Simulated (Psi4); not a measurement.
Psi4 was given this input:
```
memory 2 GB

molecule mol {
1 4
  C    -0.669783    0.083071    0.004650
  N     0.687714   -0.106460   -0.016566
  H    -1.221438   -0.723763   -0.479165
  H    -0.952323    1.070245   -0.427585
  H    -1.043572    0.252357    1.040407
  H     1.105585   -0.925381   -0.446852
  H     1.316449    0.573334    0.401260
}

set basis def2-svp
set reference uks

energy('cam-b3lyp')
print_variables()
```

Question: What does this run give for the number of basis functions, total energy, nuclear repulsion energy, <S^2>?

Answer: 
The number of basis functions is 53, the total energy is -94.9738 Eh and the nuclear repulsion energy is 42.9622 Eh. The <S^2> comes out as 3.756.

These values belong to the quartet of the methylamine cation, an excited spin state that the input sets. The cation's ground state is a doublet.

Question: Roughly what does it cost on one core?

Answer: around 16 core-seconds (rough).
